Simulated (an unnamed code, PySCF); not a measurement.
Noncovalent pair: NH3 (SMILES N) (first 4 atoms) with NH3 (SMILES N); geometry from B3LYP-D3(BJ)/def2-TZVP, rigid monomers moved along the line of their centres of mass till H2···N5 is 2.01 Å.
(charge 0, multiplicity 1):
```xyz
8

N     -0.203    -0.036     0.251
H      0.020     0.132     1.231
H      0.613    -0.455    -0.181
H     -0.340     0.866    -0.191
N     -0.084     0.071     3.242
H     -0.906    -0.519     3.185
H      0.616    -0.431     3.777
H     -0.337     0.898     3.770
```

Interaction energies are E(AB) − E(A) − E(B) at the monomers' geometry in the complex; basis-set methods are counterpoise corrected. Rows marked so take none.

Rows in 3-21G, 6-31G* carry no dispersion term and start afresh at each structure (6-31G* with six Cartesian d functions).

Codes used: unnamed code (Gaussian basis) for Hartree–Fock, density functionals and correlated methods; PySCF for 3-21G rows, 6-31G* rows, the dispersion terms.

Task: One of these levels gives -5.41 kcal/mol for the interaction energy. Which?
A) r2SCAN-D3(BJ)/def2-TZVPPD
B) HF/3-21G (no counterpoise)
C) HF/6-31G* (no counterpoise)
D) PBE0-D3(BJ)/def2-TZVPPD

Result: B, HF/3-21G (no counterpoise). The others give -1.87 (HF/6-31G* (no counterpoise)), -2.59 (r2SCAN-D3(BJ)/def2-TZVPPD), -2.93 (PBE0-D3(BJ)/def2-TZVPPD)

The unnamed code is a first-principles code.
